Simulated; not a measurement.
Al₂B⁺, quintet: the ladder up to UCCSDT(Q)

Geometry: that of the Al2B, quartet, kept fixed.

```yaml
atoms:
  - { symbol: Al, position_ang: [0.0000, -0.2442, 1.4757] }
  - { symbol: B, position_ang: [0.0000, 1.2191, 0.0000] }
  - { symbol: Al, position_ang: [0.0000, -0.2442, -1.4757] }
```

Basis cc-pVTZ. Only valence electrons are correlated (noble-gas cores frozen), which leaves 8 electrons in 87 orbitals. R marks a restricted (for open shells ROHF) determinant, U an unrestricted one. Active spaces: valence = (8e, 12o) chosen from the atoms' valence shells.

Full CI isn't at hand for all of this; UCCSDT(Q) serves as the reference, and is uncertain by the last step of the cluster series or more. The frozen core follows each run's orbitals, which can shift R against U totals by a few meV.

The UHF ⟨S²⟩ is 6.070, the T1 diagnostic (RCCSD) is 0.0407 and the largest doubles amplitude (RCCSD) is 0.055. The T1 diagnostic (UCCSD) is 0.0427.

```json
{"level": "RHF", "E − E(UCCSDT(Q)) (kJ/mol)": "488.0", "share of correlation (%)": "0.00", "wall time": "–"}
{"level": "UHF", "E − E(UCCSDT(Q)) (kJ/mol)": "453.5", "share of correlation (%)": "7.06", "wall time": "–"}
{"level": "RMP2", "E − E(UCCSDT(Q)) (kJ/mol)": "94.6", "share of correlation (%)": "80.61", "wall time": "–"}
{"level": "UMP2", "E − E(UCCSDT(Q)) (kJ/mol)": "109.8", "share of correlation (%)": "77.49", "wall time": "–"}
{"level": "RCCSD", "E − E(UCCSDT(Q)) (kJ/mol)": "36.5", "share of correlation (%)": "92.53", "wall time": "–"}
{"level": "UCCSD", "E − E(UCCSDT(Q)) (kJ/mol)": "34.3", "share of correlation (%)": "92.97", "wall time": "–"}
{"level": "RCCSD(T)", "E − E(UCCSDT(Q)) (kJ/mol)": "7.1", "share of correlation (%)": "98.55", "wall time": "4.7 s (H100)"}
{"level": "UCCSD(T)", "E − E(UCCSDT(Q)) (kJ/mol)": "7.5", "share of correlation (%)": "98.47", "wall time": "6 s (H100)"}
{"level": "BCCD(T)", "E − E(UCCSDT(Q)) (kJ/mol)": "7.2", "share of correlation (%)": "98.52", "wall time": "4.6 s (H100)"}
{"level": "RCCSDT", "E − E(UCCSDT(Q)) (kJ/mol)": "2.8", "share of correlation (%)": "99.42", "wall time": "–"}
{"level": "UCCSDT", "E − E(UCCSDT(Q)) (kJ/mol)": "2.3", "share of correlation (%)": "99.52", "wall time": "–"}
{"level": "RCCSDT(Q)", "E − E(UCCSDT(Q)) (kJ/mol)": "0.4", "share of correlation (%)": "99.93", "wall time": "12 s (H100)"}
{"level": "CASSCF (valence space)", "E − E(UCCSDT(Q)) (kJ/mol)": "236.7", "share of correlation (%)": "51.49", "wall time": "–"}
{"level": "NEVPT2 (valence space)", "E − E(UCCSDT(Q)) (kJ/mol)": "54.6", "share of correlation (%)": "88.81", "wall time": "11 s (H100)"}
{"level": "MRCISD (valence space)", "E − E(UCCSDT(Q)) (kJ/mol)": "15.7", "share of correlation (%)": "96.79", "wall time": "–"}
{"level": "MRCISD+Q (valence space)", "E − E(UCCSDT(Q)) (kJ/mol)": "2.3", "share of correlation (%)": "99.52", "wall time": "14 s (H100)"}
```

The correlation energy at UCCSDT(Q), counted from RHF, is -5.058 eV. That run took 27 s on 2 threads of AMD EPYC 7R13 with a shared H100 80 GB, shared host.

Times hold each run's SCF and search for its determinant on a shared host, so for small cases they say little of a method's own cost.

Natural occupations of CASSCF (valence space) about the gap: 1.943 1.914 1.007 0.997 0.982 0.975 0.042 0.034 0.033 0.029; effectively unpaired electrons, Σ n²(2−n)², 4.06.
